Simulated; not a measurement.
# Smallest direct gap on the k points sampled of chalcopyrite ZnSnP2 at several levels of theory

No measured value is used here.

```csv
level (code),value (eV),cell (Å³/atom)
LDA+SOC,[?],22.56
revPBE,0.66,23.74
PBE-D4,0.86,22.38
PBEsol-D3(BJ),[?],21.64
r²SCAN-D4,1.31,22.35
B3LYP (VWN-RPA form),1.85,22.56
r²SCAN0,2.49,22.56
```

Problem. Fill in the missing entries.

Solution. 
- LDA+SOC, value (eV): 0.61
- PBEsol-D3(BJ), value (eV): 0.94

Computed values are for a static lattice. Spin–orbit coupling is included only where a level's name says +SOC; with heavier elements it mostly lowers gaps and can invert bands.  revPBE, PBE-D4, PBEsol-D3(BJ), r²SCAN-D4: the relaxation could not lower the start's symmetry, so the cell can be a saddle point above a distorted one. Values are at the level's own equilibrium cell; LDA+SOC at a fixed cell, not relaxed at this level and not confirmed as the measured one; B3LYP (VWN-RPA form) at a fixed cell, not relaxed at this level and not confirmed as the measured one; r²SCAN0 at a fixed cell, not relaxed at this level and not confirmed as the measured one. Cutoffs and k meshes differ between the levels. The program's density-functional and Hartree–Fock values are scalar-relativistic unless marked +SOC, with PAW data made under PBE.
